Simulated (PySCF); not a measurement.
Vertical excitation energies

Compound: divinylacetylene, C₆H₆.
InChI=1S/C6H6/c1-3-5-6-4-2/h3-4H,1-2H2

Method used: TDDFT PBE0/def2-SVPD, vertical, gas phase, core orbitals frozen in the response (PySCF 2.14.0, density-fitted response routines). Isolated species at its GFN2-xTB geometry, gas phase.

Q: List the vertical singlet excitations with oscillator strengths and describe the spectrum.

A: 

| state | E (eV) | ν̃ (cm⁻¹) | f | main configurations (H = HOMO, L = LUMO) |
| --- | --- | --- | --- | --- |
| S1 | 4.65 | 37470 | 0.0002 | H-1→L (66%), H→L+1 (31%) |
| S2 | 4.71 | 37990 | 0.084 | H→L (67%), H-1→L+1 (31%) |
| S3 | 5.35 | 43120 | 0.023 | H→L+1 (62%), H-1→L (27%) |
| S4 | 6.10 | 49200 | 1.062 | H-1→L+1 (65%), H→L (29%) |
| S5 | 6.68 | 53860 | 0.0001 | H→L+2 (94%) |
| S6 | 6.92 | 55840 | 0.0085 | H-1→L+2 (81%), H→L+3 (16%) |

Triplets, Tamm–Dancoff:

```
state  E (eV)  λ (nm)  main configurations (H = HOMO, L = LUMO)
   T1    3.23   383.3                  H→L (77%), H-1→L+1 (18%)
   T2    3.49   355.3                  H-1→L (51%), H→L+1 (42%)
```

The lowest singlet comes at 267 nm (448 kJ/mol) in the ultraviolet; it is dark (f under 0.0005); its leading configuration is HOMO-1→LUMO (66%). The strongest level in the table is S4 at 6.10 eV (203 nm, f = 1.062). Löwdin shares by element: HOMO carbon 72% or more (atoms not listed hold the other 28%); LUMO carbon 62% or more (atoms not listed hold the other 38%). Weighted by f, the mean energy of these states is 5.99 eV. Orbital energies (eV): HOMO-3 -9.83, HOMO-2 -9.43, HOMO-1 -7.17, HOMO -6.83, LUMO -1.09, LUMO+1 -0.61, LUMO+2 0.97. Of the 6 states listed, 3 reach f = 0.01 and 2 stay under 0.0005. Only the lowest 6 singlets were computed, as vertical energies without vibronic structure.

Time: 14 s; peak memory 0.71 GiB. Hardware: one thread, Intel Xeon Platinum 8488C (x86_64), shared host.
